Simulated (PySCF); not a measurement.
Identify the unknown among the candidates.

- Rotational structure: rotational constants A, B, C: 9.591, 2.163, 1.825 GHz [GFN2-xTB]
- Dipole: 1.75 D [PBE0/pcSseg-1]
- NMR, other nuclei: isotropic shieldings of nuclei other than C and H, by class: -102 (1 O), 149 (1 O) ppm [GIAO PBE0/pcSseg-1]
- 13C NMR: chemical shifts (computed TMS as zero) by class: 181.2 (1 C), 53.6 (1 C), 30.3 (1 C), 10.6 (1 C) ppm [GIAO PBE0/pcSseg-1]
- 1H NMR: chemical shifts (computed TMS as zero) by class: 3.85 (3 H), 2.34 (2 H), 1.12 (3 H) ppm [GIAO PBE0/pcSseg-1]

Electronic properties: PySCF, gas phase, density fitting. Levels stand in brackets. One conformer (not necessarily the lowest) at the GFN2-xTB geometry, without solvent, vibrations or thermal averaging. NMR values are class means; diastereotopic atoms form classes of their own.

**Question.** Which candidate is it?
A. `CC(C)CO`
B. `CCC(=O)OC`
C. `CC(C)C(=O)O`
D. `CC(C)(C)O`

**Answer.** B. It is `CCC(=O)OC`. Numbering: `[CH3:1][CH2:2][C:3](=[O:4])[O:5][CH3:6]`. Its formula, C4H8O2, gives 1 degree of unsaturation: 0 rings and 1 π bond in the structure found. 4 carbons fall into 4 classes; from least to most shielded: ester carbonyl carbon [C3] (181.2 ppm), methoxy carbon [C6] (53.6 ppm), sp3 carbon next to a carbonyl [C2] (30.3 ppm), methyl carbon [C1] (10.6 ppm). Hydrogen classes from least to most shielded: 3 H on a methoxy carbon, C6 (3.85 ppm), 2 H on an sp3 carbon next to a carbonyl, C2 (2.34 ppm), 3 H on a methyl carbon, C1 (1.12 ppm). The other shieldings belong to: -102 ppm, ester carbonyl oxygen [O4]; 149 ppm, ester single-bonded oxygen [O5]. The optimised geometry has point group Cs and is an asymmetric top.

The others, at the same levels:
- `CC(C)C(=O)O` fails: it has 3 carbon classes against 4; its computed 13C shifts are 182.5 (1 C), 36.4 (1 C), 21.7 (2 C) ppm, 1H shifts are 5.97 (1 H), 2.56 (1 H), 1.25 (6 H) ppm and rotational constant A is 5.038 GHz (against 9.591 GHz).
- `CC(C)(C)O` fails: it has 10 hydrogens where the 1H data count 8; its computed 13C shifts are 70.6 (1 C), 33.1 (3 C) ppm, 1H shifts are 1.23 (9 H), 0.21 (1 H) ppm and rotational constant A is 4.729 GHz (against 9.591 GHz).
- `CC(C)CO` fails: it has 10 hydrogens where the 1H data count 8; its computed 13C shifts are 74.7 (1 C), 38.4 (1 C), 20.7 (2 C) ppm, 1H shifts are 3.58 (2 H), 1.20 (1 H), 0.99 (6 H), -0.29 (1 H) ppm and rotational constant A is 7.625 GHz (against 9.591 GHz).

Each candidate is one conformer, not necessarily the lowest. The conformers computed, where there is a choice (atom-mapped SMILES and torsion angles):
- `[CH3:1][CH2:2][C:3](=[O:4])[O:5][CH3:6]`: C1–C2–C3–O4 0°, C2–C3–O5–C6 180°
- `[CH3:1][CH:2]([CH3:3])[C:4](=[O:5])[OH:6]`: C1–C2–C4–O5 34°, H–O6–C4–C2 -178°
- `[CH3:1][C:2]([CH3:3])([CH3:4])[OH:5]`: H–O5–C2–C1 -61°
- `[CH3:1][CH:2]([CH3:3])[CH2:4][OH:5]`: C1–C2–C4–O5 62°, H–O5–C4–C2 58°

Time and hardware: 4 timed runs behind this (PBE0/pcSseg-1 NMR shielding; inputs of 14 to 15 atoms) took 8.7 to 11 s of wall time each, on one thread (processor not recorded).
